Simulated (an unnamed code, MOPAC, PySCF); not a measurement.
Enthalpy of formation at 298 K: 6 cases among organics with oxygen, in kcal/mol, species as SMILES. Terms: non-relativistic; UHF or UKS for open shells; no dispersion term unless named; no spin-orbit coupling; 6-31G* and kin with 6d, 5d where marked; LANL2DZ all-electron up to Ne. Ab initio and DFT rows: single points at B3LYP-D3(BJ) geometries (unnamed code), with unscaled harmonic terms from B3LYP/6-31G* (unnamed code) at its own minima, enthalpies of formation by atomisation with measured atoms. Semi-empirical rows: MOPAC heats of formation at their own minima for 298 K.

Measured values: Active Thermochemical Tables 1.112 (ions: stationary electron), as tabulated in the package chemicals; CRC Handbook, as tabulated in the package chemicals; they hold spin-orbit and core effects, anharmonicity and other conformers. 

```
species                 atoms  measured  error of B3LYP/LANL2DZ (unnamed code)  error of PM6 (MOPAC)  error of BP86/6-31G* (5d) (PySCF)  error of B3LYP/3-21G (unnamed code)  error of M06-2X/6-31G* (5d) (PySCF)  error of PBE/def2-TZVPD (unnamed code)  error of M06-2X/def2-TZVPD (PySCF)
----------------------  -----  --------  -------------------------------  --------------------  ---------------------------------  -----------------------------  -----------------------------------  --------------------------------  ----------------------------------
C(C=O)=O                    6     -50.8                             62.3                   5.0                              -29.8                           41.6                                  0.6                             -28.5                                 0.5
COC=O [methyl formate]      8     -85.5                             59.5                   1.1                              -32.6                           34.8                                 -2.0                             -24.3                                -1.0
C=CCO                      10     -29.8                             43.9                  -3.9                              -24.2                           33.0                                  5.1                             -18.3                                 1.7
O=C(O)CC                   11    -108.9                             70.2                   3.7                              -34.6                           43.8                                  1.8                             -25.9                                 1.9
CCCC=O                     13     -48.9                             53.6                   2.2                              -40.0                           28.5                                 -2.7                             -23.5                                 2.6
O=CC(C)C                   13     -51.6                             55.5                   4.0                              -37.8                           29.8                                 -1.1                             -21.2                                 4.2
```

| level | cases | mean signed error | mean absolute error | median absolute error | largest absolute error |
|---|---|---|---|---|---|
| B3LYP/LANL2DZ (unnamed code) | 6 | 57.50 | 57.50 | 57.50 | 70.2 |
| PM6 (MOPAC) | 6 | 2.02 | 3.32 | 3.80 | 5.0 |
| BP86/6-31G* (5d) (PySCF) | 6 | -33.17 | 33.17 | 33.60 | 40.0 |
| B3LYP/3-21G (unnamed code) | 6 | 35.25 | 35.25 | 33.90 | 43.8 |
| M06-2X/6-31G* (5d) (PySCF) | 6 | 0.28 | 2.22 | 1.90 | 5.1 |
| PBE/def2-TZVPD (unnamed code) | 6 | -23.62 | 23.62 | 23.90 | 28.5 |
| M06-2X/def2-TZVPD (PySCF) | 6 | 1.65 | 1.98 | 1.80 | 4.2 |

B3LYP/LANL2DZ lies above in 6 of 6 cases and within 2 kcal/mol in 0; mean signed error 57.50 kcal/mol, mean absolute 57.50 kcal/mol (55.23 over the 3 cases of up to 10 atoms, 59.77 over the larger). These figures hold for the species listed.

How the rows were picked: cases drawn at random among the computed members of the class that have a tabulated value. The batch they came from held 31 cases of this property in the class: 24 with a tabulated value, 5 with clean coupled cluster alone, 2 with neither, which enter no statistics. The levels are drawn from those run on every case listed, the commonest habits more often. No case is left out for the size of its miss. Left out are saddle points of the reference geometry, anions that the best level run finds unbound, excited spin states, species near biochemistry, 298 K rows of species without real B3LYP wavenumbers, cases with under five habitual levels, runs that failed or that the program found above a lower state of the same kind, table entries that another table contradicts, and a share of species set aside by lot.
